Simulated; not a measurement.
**A rate constant, worked out**

An elementary step of CH$_{5}$BO, singlet (CH₅BO ([CH3][BH][OH]) → CH₃B ([BH][CH2]) + H₂O (still joined by a long B–O bond); B–O, C–H broken or loosened, O–H formed or tightened). The start structure is the reactant molecule, and the electronic barrier above it is 3.556 eV by CCSD(T) at an estimated basis limit (MP2 extrapolated from triple and quadruple zeta, plus CCSD(T) − MP2 in triple zeta). Computed with an electronic-structure code (basis: def2-TZVPP and def2-QZVPP); correlated methods freeze the cores. Extrapolation: Hartree–Fock as exp(−7.88 √X), correlation as X^−2.97. Harmonic wavenumbers at PBE0-D4/def2-TZVP, in cm⁻¹:

Start: 113, 390, 562, 779, 786, 930, 983, 1075, 1191, 1314, 1389, 1447, 1470, 2596, 3031, 3100, 3111, 3854.

Saddle: 1469i, 311, 469, 641, 752, 786, 816, 868, 949, 1039, 1260, 1341, 1473, 1906, 2706, 3117, 3208, 3807.

(1) Work out the transition-state-theory rate constant at 800 K from these numbers alone (harmonic vibrations; rotation, path degeneracy and anharmonicity left out), and the Wigner tunnelling factor. Use 1 cm⁻¹ = 1.2398 × 10⁻⁴ eV and k_B = 8.617 × 10⁻⁵ eV/K.

T1 diagnostic: at most 0.013.

## Answers

(1) Zero-point energies, half the sums: start 28121/2 cm⁻¹ = 1.7433 eV; saddle, real modes only, 25449/2 cm⁻¹ = 1.5776 eV.
Barrier with zero-point energy: 3.556 + 1.5776 − 1.7433 = 3.3903 eV.
k_BT = 0.06894 eV, so the barrier is 49.18 k_BT.
Vibrational partition functions from the zero-point level, ln q = −Σ ln(1 − exp(−hν/k_BT)): start 4.426, saddle 3.558.
k = (k_BT/h) exp(ln q‡ − ln q) exp(−E0/k_BT), with log₁₀(k_BT/h in s⁻¹) = 13.22: log₁₀ k = 13.22 + (-0.868 − 49.18)/2.3026 = -8.52, so k ≈ 3 × 10^(-9) s⁻¹.
Wigner factor: 1 + (hν‡/k_BT)²/24 = 1 + (2.64)²/24 = 1.29. A change of 1 kcal/mol (0.043 eV) in the barrier would change k by a factor of 1.9 at this temperature.

Labels in which every atom is bracketed show which atoms are joined, not bond orders.

For scale, one of the runs: CCSD(T)/def2-TZVPP, 163 basis functions, launched by `dft run in.yaml --threads 2 --pin off --events-out ev --progress --plain --max-ram 4352MiB`. Hardware: 2 CPU threads of an Arm Neoverse V1, shared host. Wall time 23 s; peak host memory 1.3 GiB.
